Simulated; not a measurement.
The gradient vanishes at this geometry of S3 (point group D∞h).

```xyz
3

S      0.0000     0.0000    -2.0585
S      0.0000     0.0000     0.0000
S      0.0000     0.0000     2.0585
```
Charge 0, spin multiplicity 1.

Q: Is this stationary point a minimum or a saddle point for PBE-D3(BJ)/def2-TZVP, restricted? Give the evidence from the Hessian.

A: Saddle of order 2, 555i, 555i cm⁻¹. Vibrational wavenumbers (cm⁻¹): 555i, 555i, 390, 418. The lowest imaginary mode moves mainly S2, S1, S3. Stepping along it and relaxing lowers the energy by 57.1 kcal/mol: the network is kept, and the end is a bent chain S–S–S, SMILES S=[S+][S-] (that point against this one: S–S 1.93 against 2.06 Å; sorted bond angles differing by up to 62°), and the point group is then C2v (minimum). The finite-difference Hessian keeps the D3 coordination weights fixed. The multiplicity was held at 1; other spin states were not compared, and one may lie lower.
